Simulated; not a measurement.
in.yaml

```yaml
crystal:
  periodic: [false, false, false]
  atoms:
    - {symbol: N, position_ang: [0.000000, -0.088225, 0.534340]}
    - {symbol: N, position_ang: [0.000000, 0.037912, -0.623485]}
    - {symbol: H, position_ang: [0.000000, 0.699172, 1.238786]}
basis:
  gaussian: {orbitals: cc-pVDZ, fitting: {mean_field: def2-universal-jkfit}}
magnetization: {spin_polarized: false, initial_magnetization: 1}
correlation: {active_space: {ras: {orbitals: [5, 1, 25], electrons: 31, max_holes: 2, max_particles: 2}, fixed_orbitals: true}}
```

```sh
$ dft run in.yaml --threads 1 --pin off --events-out ev --progress --plain --max-ram 2393MiB
```

One thing in this input was set wrong on purpose, beside settings that are merely unusual. What is the gravest fault, and what does the program do?

Electron count of the space is wrong. How the run ends: stopped by an error.
```
172 factors; integrals over basis functions are off by at most 2.3e-1 eV
mean field evaluation 1: about -2976.9745 eV, gradient 1.3e1 eV
mean field evaluation 2: about -2977.4654 eV, gradient 6.6e0 eV
mean field evaluation 4: about -2977.6043 eV, gradient 1.2e0 eV
mean field evaluation 8: about -2977.6223 eV, gradient 3.0e-6 eV
mean field -2977.62226501 eV, -109.4255999344 hartree, gradient 3.0e-6 eV, S^2 0.750000; 0 other end points of the search recorded, 0 dependent functions left out
reference -2977.62226501 eV, -109.4255999344 hartree; 8, 7 occupied and 25, 26 virtual orbitals, 172 factors
Error: 31 electrons in 31 orbitals form no window around the highest filled level of the reference
```

The run behind this (3 atoms in its input) lasted 0.09 s of wall time on one thread of Arm Neoverse V1. The host was shared, so the time is rough. The program was a development build.
